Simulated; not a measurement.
Reactions of C$_{3}$H$_{6}$FN, SMILES `CC(F)=CN`.

Program: an electronic-structure code. Geometries: PBE0-D4/def2-TZVP. ΔE: electronic, gas phase. CBS: MP2 limit from def2 TZ/QZ plus the TZ coupled-cluster correction, frozen cores. This one scheme is used for every species. Double bonds are as drawn, so ΔE can hold a change between cis and trans. DFT in def2-TZVPP. B3LYP here is the variant with VWN-RPA as its local correlation; programs differ in this. Triplets are unrestricted, without spin–orbit coupling. One conformer a species, not always the lowest.

| reaction | MP2/CBS(def2) (kcal/mol) | B3LYP-D4 (kcal/mol) | CCSD(T)/CBS(def2) (kcal/mol) |
| --- | --- | --- | --- |
| `C/C(F)=C/N` + H–F → `C/C(F)=C\F` + NH₃ | 13.3 | 8.9 | 10.9 |
| `C/C(F)=C/N` + H₂ → `N/C=C\F` + CH₄ | -10.3 | -11.9 | -11.2 |
| `C/C(F)=C/N` + H₂ → `C/C=C/N` + H–F | -22.4 | -17.7 | -21.0 |
| `C/C(F)=C/N` → `C=CNCF` | 4.4 | 4.0 | 4.3 |
| `C/C(F)=C/N` → `C/C=C(\N)F` | -1.3 | -0.9 | -0.8 |
| `C/C(F)=C/N` + `NCF` → `CNCF` + `N/C=C\F` | 12.8 | 11.6 | 12.1 |
| `C/C(F)=C/N` + H₂S → `N/C=C(/F)S` + CH₄ | 2.9 | 2.3 | 4.0 |
| `C/C(F)=C/N` → `N/C=C\F` + `[CH2]` (triplet) | 112.3 | 107.3 | 109.0 |

Largest T1 diagnostic: 0.013, for `N/C=C(/F)S`.

Wall-clock times of runs on species here (2 to 11 atoms): PBE0-D4/def2-TZVPP single point (15 runs), 0.05 to 4.4 s each; CCSD(T)/def2-TZVPP single point (15 runs), 0.1 s to 3.5 min each. They ran on 2 to 4 threads of various AMD EPYC, Arm Neoverse and Intel Xeon processors (where recorded). Some hosts were shared with other jobs. The program was a development build.
